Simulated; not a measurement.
System: CsCl-type TlCl. Method: r²SCAN+SOC (PAW).

Settings: plane-wave cutoff 560 eV, 10×10×10 k mesh, Fermi–Dirac smearing 0.01 eV, PAW data made under PBE.

Response to compression and expansion:

```
V (Å³/atom)  P (GPa)  direct gap at Γ (eV)  smallest gap on the k mesh (eV)
-----------  -------  --------------------  -------------------------------
26.420          2.06                 8.820                            1.644
26.982          1.29                 8.642                            1.745
27.544          0.60                 8.471                            1.839
28.106          0.00                 8.306                            1.926
28.668         -0.54                 8.148                            2.008
29.230         -1.02                 7.994                            2.083
29.792         -1.44                 7.846                            2.154
```

The fundamental gap (1.93 eV at the equilibrium volume, with added k points) lies elsewhere than Γ–Γ.
